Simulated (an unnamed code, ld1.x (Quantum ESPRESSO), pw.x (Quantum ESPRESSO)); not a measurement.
Equation-of-state test of one ultrasoft potential (Ra)

ld1.x (Quantum ESPRESSO) 7.5 input, shortened:

```
&input
   title='Ra', zed=88., rel=1, dft='PBE', iswitch=3,
   config='[Rn] 6d0 7s2 7p0'
 /
 &inputp
   pseudotype=3, tm=.true., lloc=-1, rcloc=4.05,
   nlcc=.false.,
   which_augfun='PSQ', rmatch_augfun_nc=.true.
 /
6
6S  1  0   2.00   0.00  2.75  3.10  0.0
7S  2  0   2.00   0.00  2.75  3.10  0.0
6P  2  1   6.00   0.00  2.70  2.98  0.0
7P  3  1   0.00   0.00  2.70  2.98  0.0
6D  3  2   0.00   0.00  4.05  4.30  0.0
6D  3  2   0.00   0.65  4.05  4.30  0.0
 &test
   configts(1)='6s2 6p6 6d0 7s2 7p0'
 /
```

Atomic tests: cutoffs needed: 10 Ry and 15 Ry (the cutoffs (Ry, on a coarse ladder) from which the occupation-weighted sum of valence levels, in a spherical-Bessel basis at the reference potential, stays within 10 and 1 mRy of its value at 400 Ry); ghost test: no extra level below or beside the all-electron valence levels (s, p, d, f tested) (spherical-Bessel basis up to 400 Ry, 20 bohr box); configuration tests: test run stopped at test 1 of 7 (negative rho).

Crystal test: fcc Ra in pw.x 7.5, no spin, 9³ k-points, Fermi–Dirac smearing 0.01 Ry, cutoffs 40/320 Ry. The reference is all-electron LAPW (unnamed code) with the same functional, mesh and smearing; V0 and B0 come from Birch–Murnaghan fits to the pressures at five volumes. Errors are pseudo minus all-electron; Δ is the rms difference of the E(V) curves that follow from these fits, minima aligned, over ±6 % about the mean V0. Mesh and smearing are coarse, so the numbers serve the comparison and aren't converged zero-temperature values; the lattice is a test structure that the element need not adopt.

The all-electron pressure does not pass through zero within these volumes, so pressures are compared.

**Question.** How far does the potential miss the all-electron equation of state?

**Answer.** mean pressure error (GPa): +0.39. This is a poor potential for the solid. Atomic configuration tests: test run stopped at test 1 of 7 (negative rho).

```json
{"V (Å³/atom)": "64.820", "P all-electron (GPa)": "0.85", "P pseudo (GPa)": "1.36"}
{"V (Å³/atom)": "66.526", "P all-electron (GPa)": "0.60", "P pseudo (GPa)": "1.04"}
{"V (Å³/atom)": "68.232", "P all-electron (GPa)": "0.38", "P pseudo (GPa)": "0.77"}
{"V (Å³/atom)": "69.938", "P all-electron (GPa)": "0.19", "P pseudo (GPa)": "0.52"}
{"V (Å³/atom)": "71.644", "P all-electron (GPa)": "0.01", "P pseudo (GPa)": "0.30"}
```

**Question.** At the middle volume, how do free energy and pressure move when the wave cutoff is lowered (ecutrho held at 320 Ry)?

**Answer.**

```json
{"cutoff (Ry)": "18", "shift of F (meV/atom)": "+2.9", "shift of P (GPa)": "-0.01"}
{"cutoff (Ry)": "24", "shift of F (meV/atom)": "+1.1", "shift of P (GPa)": "-0.01"}
{"cutoff (Ry)": "32", "shift of F (meV/atom)": "+0.3", "shift of P (GPa)": "+0.00"}
```

The run at the middle volume (35 k-points, 9 iterations) took about 19 s on one core of a shared host (Neoverse-V1, 64 threads, 495 GiB, load 53).
